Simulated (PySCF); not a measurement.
Excitation energies in several basis sets

Compound: isoxazole, C3H3NO.
InChI=1S/C3H3NO/c1-2-4-5-3-1/h1-3H

TDDFT with PBE0 (PySCF), vertical singlets, core orbitals frozen in the response, spherical d and f functions. Geometry: PBE0-D3(BJ)/def2-SVP; no solvent, vibrations or thermal averaging.

Q: How do the low singlets change with the basis? Take 6-31G*, def2-SVP, 6-31+G*, def2-SVPD, aug-cc-pVDZ, def2-TZVP, def2-TZVPD and aug-cc-pVTZ.

A: 

```csv
basis,functions,diffuse,S1 (eV),S2 (eV),S3 (eV),S4 (eV),S5 (eV),LUMO (eV),α (au)
6-31G*,76,no,6.68,6.89,7.46,8.67,8.91,-0.08,33.5
def2-SVP,85,no,6.52,6.88,7.42,8.47,8.69,-0.36,34.9
6-31+G*,96,yes,6.61,6.66,7.10,7.25,7.65,-0.52,40.4
def2-SVPD,127,yes,6.49,6.67,7.26,7.56,8.23,-0.59,41.8
aug-cc-pVDZ,142,yes,6.56,6.58,6.79,7.17,7.34,-0.57,43.3
def2-TZVP,173,no,6.55,6.65,7.23,8.28,8.45,-0.48,40.5
def2-TZVPD,215,yes,6.53,6.59,7.10,7.18,7.75,-0.56,43.2
aug-cc-pVTZ,299,yes,6.53,6.56,6.79,7.15,7.33,-0.59,43.5
```

States are compared by their number. Against the largest diffuse basis here (aug-cc-pVTZ, itself not a converged limit), sets without diffuse functions differ by up to 0.15 eV in S1 and 1.58 eV in S5; the smaller diffuse sets differ by up to 0.08 and 0.90 eV. S1 is led by HOMO-1→LUMO (99%) in def2-SVP and by HOMO-2→LUMO (98%) in aug-cc-pVTZ. State by state, the largest deviation of a set without diffuse functions is S1 0.15, S2 0.32, S3 0.68, S4 1.52, S5 1.58 eV. The same number needn't mean the same state in each row. Against aug-cc-pVTZ the polarisability deviates by -23% in 6-31G*, -20% in def2-SVP, -7% in 6-31+G*, -4% in def2-SVPD, 0% in aug-cc-pVDZ, -7% in def2-TZVP, -1% in def2-TZVPD. A single + in a Pople set puts diffuse functions on heavy atoms only.

Time and hardware: 8 timed runs behind this (inputs of 8 atoms) took 4.3 to 39 s of wall time each (median 11 s), on one thread of Arm Neoverse V2. Among them: TDDFT PBE0/6-31G*, 4.3 s; TDDFT PBE0/def2-SVP, 5 s; TDDFT PBE0/aug-cc-pVDZ, 9.6 s; TDDFT PBE0/def2-TZVP, 13 s; TDDFT PBE0/aug-cc-pVTZ, 28 s; TDDFT PBE0/def2-SVPD, 39 s. The times give a sense of scale, and aren't a controlled comparison. The hosts were shared with other jobs, which can slow a run.
